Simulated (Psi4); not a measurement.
**OMP2/aug-cc-pVDZ (density fitting for correlation) run of BNH6 (B(NH3)H3)**

Aim: the vertical electron affinity of BNH6 (B(NH3)H3) at OMP2/aug-cc-pVDZ (density fitting for correlation), from 2 runs. 

The calculation is run with Psi4 1.11.

1 further run of the same task is left out (it didn't finish).

## (1) Starting point

BNH6 has 8 atoms, charge 0, and is taken as a singlet. As SMILES, `[H]B([H])([H])<-N`. Geometry: relaxed at GFN2-xTB.

Bond lengths: B1–N2 1.659 Å, N2–H3 1.013 Å, N2–H4 1.013 Å, N2–H5 1.013 Å, B1–H6 1.191 Å, B1–H7 1.191 Å, B1–H8 1.190 Å. Some angles: B1–N2–H3 108.6°, B1–N2–H4 108.6°, B1–N2–H5 108.6°, N2–B1–H6 105.5°, N2–B1–H7 105.6°, N2–B1–H8 105.6°, H3–N2–H4 110.3°, H3–N2–H5 110.4°, H4–N2–H5 110.3°, H6–B1–H7 113.1°.

## (2) The energy at OMP2/aug-cc-pVDZ (density fitting for correlation)

The input, run.py:

```python
import psi4

psi4.set_memory('1600 MB')
psi4.set_num_threads(1)
psi4.set_output_file('run.log', False)

geom = psi4.geometry("""
0 1
B     -0.002200     0.002970    -0.830690
N      0.002130    -0.003040     0.827960
H     -0.956060     0.034440     1.153510
H      0.515830     0.807160     1.152720
H      0.449590    -0.854150     1.146140
H      1.143350    -0.032090    -1.152840
H     -0.545010     1.015160    -1.144860
H     -0.607620    -0.970450    -1.151930
units angstrom
symmetry c1
no_reorient
no_com
""")

psi4.set_options({
    'basis': 'aug-cc-pVDZ',
    'puream': True,
    'e_convergence': 1e-09,
    'd_convergence': 1e-08,
    'scf_type': 'pk',
    'num_frozen_docc': 2,
})

result, w = psi4.energy("omp2", molecule=geom, return_wfn=True)
print(f'omp2 energy: {result:.10f} Eh')
for k, v in sorted(psi4.core.scalar_variables().items()):
    print(f'{k:45s} {v:18.10f}')
```

The run is started by

```
$ python run.py
```

run.log:

```text
[...]
  Running in c1 symmetry.
[...]
  Nuclear repulsion =   40.786411378503296
[...]
  Multiplicity = 1
[...]
  Nalpha       = 9
  Nbeta        = 9
[...]
    Number of basis functions: 100
[...]
   @RHF iter   1:   -82.51510812288068   -5.35443e-01   4.24113e-03 ADIIS/DIIS
[...]
   @RHF iter  10:   -82.62732735035867   -6.80700e-12   3.31785e-09 DIIS
[...]
    Orbital Energies [Eh]
    ---------------------
    Doubly Occupied:
       1A    -15.645278     2A     -7.525335     3A     -1.246547
       4A     -0.729130     5A     -0.728983     6A     -0.707746
       7A     -0.509601     8A     -0.415509     9A     -0.415448
[...]
  @RHF Final Energy:   -82.62732735035867
   => Energetics <=
    Nuclear Repulsion Energy =             40.7864113785032956
    One-Electron Energy =                -190.9803229003402407
    Two-Electron Energy =                  67.5665841714782829
    Total Energy =                        -82.6273273503586694
[...]
 Multipole Moments:
 ------------------------------------------------------------------------------------
     Multipole            Electronic (a.u.)      Nuclear  (a.u.)        Total (a.u.)
 ------------------------------------------------------------------------------------
 L = 1.  Multiply by 2.5417464519 to convert [e a0] to [Debye]
 Dipole X            :         -0.0019223            0.0075400            0.0056178
 Dipole Y            :          0.0043607           -0.0120187           -0.0076580
 Dipole Z            :         -1.0533291            3.1086184            2.0552893
 Magnitude           :                                                    2.0553112
[...]
	Warning: cc_lambda option is changed to TRUE
	For this residual convergence, default PCG convergence is:     1.00e-07
[...]
	DF-MP2 Total Energy (a.u.)         :   -82.93833375419298
[...]
	DF-MP2 Total Energy (a.u.)         :   -82.94051117913268
[...]
	DF-OMP2 Total Energy (a.u.)        :   -82.94051117913233
[...]
```

The script printed:

```text
omp2 energy: -82.9405111791 Eh
CURRENT CORRELATION ENERGY                         -0.3131838288
CURRENT ENERGY                                    -82.9405111791
CURRENT REFERENCE ENERGY                          -82.6273273504
DD SOLVATION ENERGY                                 0.0000000000
HF KINETIC ENERGY                                  82.5855717256
HF POTENTIAL ENERGY                              -165.2128990760
HF TOTAL ENERGY                                   -82.6273273504
HF VIRIAL RATIO                                     2.0005056044
MP2 CORRELATION ENERGY                             -0.3110064038
MP2 DOUBLES ENERGY                                 -0.3110064038
MP2 SINGLES ENERGY                                  0.0000000000
MP2 TOTAL ENERGY                                  -82.9383337542
NUCLEAR REPULSION ENERGY                           40.7864113785
OMP2 CORRELATION ENERGY                            -0.3131838288
OMP2 REFERENCE CORRECTION ENERGY                    0.0022396456
OMP2 TOTAL ENERGY                                 -82.9405111791
ONE-ELECTRON ENERGY                              -190.9803229003
PCM POLARIZATION ENERGY                             0.0000000000
PE ENERGY                                           0.0000000000
SCF ITERATION ENERGY                              -82.6273273504
SCF ITERATIONS                                     10.0000000000
SCF TOTAL ENERGY                                  -82.6273273504
SCS(N)-MP2 CORRELATION ENERGY                      82.6273273504
SCS(N)-MP2 TOTAL ENERGY                             0.0000000000
SCS(N)-OMP2 CORRELATION ENERGY                     82.6273273504
SCS(N)-OMP2 TOTAL ENERGY                            0.0000000000
SCS-MP2 CORRELATION ENERGY                         82.6273273504
SCS-MP2 TOTAL ENERGY                                0.0000000000
SCS-OMP2 CORRELATION ENERGY                        82.6273273504
SCS-OMP2 TOTAL ENERGY                               0.0000000000
SOS-MP2 CORRELATION ENERGY                         82.6273273504
SOS-MP2 TOTAL ENERGY                                0.0000000000
SOS-OMP2 CORRELATION ENERGY                        82.6273273504
SOS-OMP2 TOTAL ENERGY                               0.0000000000
TWO-ELECTRON ENERGY                                67.5665841715
```

It took 16 s on 1 thread of Intel Xeon Platinum 8488C (Sapphire Rapids), shared host; peak memory 0.38 GiB.

## (3) The doublet anion at the same level

The input, bh6n.inp:

```
memory 1.6 GB

molecule molecule1 {
  -1 2
  B
  N 1 1.658667
  H 2 1.012677 1 108.59443
  H 2 1.012808 3 110.31765 1 118.91755
  H 2 1.012841 3 110.37282 4 122.18649
  H 1 1.190502 2 105.54403 3 179.50163
  H 1 1.190745 6 113.0966 2 114.90795
  H 1 1.190494 6 113.09428 7 130.17891
  symmetry c1
}

set basis aug-cc-pVDZ
set reference uhf
set puream true
set e_convergence 1e-09
set d_convergence 1e-08
set scf_type pk
set num_frozen_docc 2
set maxiter 200

result = energy('omp2')
```

The run is started by

```
$ psi4 bh6n.inp bh6n.out -n 1
```

bh6n.out:

```text
[...]
  Running in c1 symmetry.
[...]
  Nuclear repulsion =   40.786409770538633
[...]
  Multiplicity = 2
[...]
  Nalpha       = 10
  Nbeta        = 9
[...]
    Number of basis functions: 100
[...]
   @UHF iter   1:   -82.35887508734866   -3.79210e-01   5.45427e-03 DIIS/ADIIS
[...]
   @UHF iter  13:   -82.60906043141966   -2.18421e-11   5.42561e-09 DIIS
[...]
   @S^2 Observed:                7.502912866E-01
[...]
    Orbital Energies [Eh]
    ---------------------
    Alpha Occupied:
       1A    -15.484774     2A     -7.396353     3A     -1.090420
       4A     -0.569711     5A     -0.569630     6A     -0.569506
       7A     -0.370675     8A     -0.287607     9A     -0.287547
      10A      0.016116
    Alpha Virtual:
      11A      0.137489    12A      0.142048    13A      0.142056
      14A      0.171446    15A      0.171459    16A      0.176013
      17A      0.215681    18A      0.215683    19A      0.260152
      20A      0.295603    21A      0.319890    22A      0.319899
      23A      0.321450    24A      0.364198    25A      0.364216
[...]
  @UHF Final Energy:   -82.60906043141966
   => Energetics <=
    Nuclear Repulsion Energy =             40.7864097705386328
    One-Electron Energy =                -193.5699961716949815
    Two-Electron Energy =                  70.1745259697366919
    Total Energy =                        -82.6090604314196639
  UHF NO Occupations:
  HONO-2 :    8  A 1.9999651
  HONO-1 :    9  A 1.9999418
[...]
 Multipole Moments:
 ------------------------------------------------------------------------------------
     Multipole            Electronic (a.u.)      Nuclear  (a.u.)        Total (a.u.)
 ------------------------------------------------------------------------------------
 L = 1.  Multiply by 2.5417464519 to convert [e a0] to [Debye]
 Dipole X            :          0.0016832           -0.0002587            0.0014245
 Dipole Y            :         -0.0007066            0.0001954           -0.0005112
 Dipole Z            :         -2.0732623            0.4239069           -1.6493554
 Magnitude           :                                                    1.6493560
[...]
	Warning: cc_lambda option is changed to TRUE
	For this residual convergence, default PCG convergence is:     1.00e-07
[...]
	DF-SCS-MP2 Total Energy (a.u.)     :   -82.93278739629558
	DF-SOS-MP2 Total Energy (a.u.)     :   -82.93526863810001
[...]
	DF-SCS-OMP2 Total Energy (a.u.)    :   -82.93508667632655
	DF-SOS-OMP2 Total Energy (a.u.)    :   -82.91137914336363
	DF-SCS(N)-OMP2 Total Energy (a.u.) :   -82.73023666517678
[...]
	DF-OMP2 Total Energy (a.u.)        :   -82.93144870021347
[...]
```

Run time: 40 s. Hardware: 1 thread of Intel Xeon Platinum 8488C (Sapphire Rapids), shared host; peak memory 0.39 GiB.

## (4) Outcome

Level: OMP2/aug-cc-pVDZ (density fitting for correlation), 2 core orbitals frozen.

| quantity | value |
| --- | --- |
| singlet BNH6: total energy | -82.94051 Eh |
| singlet BNH6: HOMO energy (Hartree–Fock orbitals) | -11.30 eV |
| singlet BNH6: LUMO energy (Hartree–Fock orbitals) | 0.55 eV |
| singlet BNH6: HOMO–LUMO gap (Hartree–Fock orbitals) | 11.86 eV |
| singlet BNH6: correlation energy (2 core orbitals frozen) | -313.2 mEh |
| doublet anion: total energy | -82.93145 Eh |
| doublet anion: HOMO energy (Hartree–Fock orbitals) (highest over α and β) | 0.44 eV |
| doublet anion: LUMO energy (Hartree–Fock orbitals) (lowest over α and β) | 3.67 eV |
| doublet anion: correlation energy (2 core orbitals frozen) | -322.4 mEh |
| doublet anion: ⟨S²⟩ of the reference determinant | 0.750 |
| vertical electron affinity (to the doublet anion) | -0.247 eV |

The anion lies 0.25 eV (5.7 kcal/mol) above the neutral: the electron isn't bound at this level, and such a value depends on the basis. The HOMO (doublet anion) lies at positive energy, 0.44 eV: the electron is unbound at this level or held by a compact basis; values depend on the basis.
